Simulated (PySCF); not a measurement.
Gas-phase reaction: 2 CHF₃ + C₄H₆ (cyclic) → 2 CH₂CF₂ + 2 CH₂F

Method: PySCF energies plus ideal-gas RRHO corrections (1 bar). † marks an energy on the PBE0/def2-TZVP geometry and frequencies; other levels use their own. CCSD(T) freezes the core. 6-31G* has spherical d functions here. Open shells (unrestricted): CH₂F (multiplicity 2); the rest are closed-shell singlets. B3LYP is the form with VWN-RPA correlation. CH₂F: computed as isolated molecules; such fragments, hydroxides, amides, oligomers or adducts are transient or little studied in the gas. CCSD(T) isn't extrapolated to the basis-set limit.

| level | ΔH°(298 K), kJ |
|---|---|
| B3LYP/6-31G* | ? |
| CCSD(T)/def2-SVP† | ? |
| CCSD(T)/def2-TZVPP† | 469 |
| HF/6-31G* | 386 |
| HF/def2-TZVP† | ? |
| PBE0/def2-SVP† | 479 |
| PBE0/def2-TZVP | 452 |

### Question
What belongs in the gaps?

### Answer

- B3LYP/6-31G*, ΔH°(298 K), kJ: 445
- CCSD(T)/def2-SVP†, ΔH°(298 K), kJ: 484
- HF/def2-TZVP†, ΔH°(298 K), kJ: 347
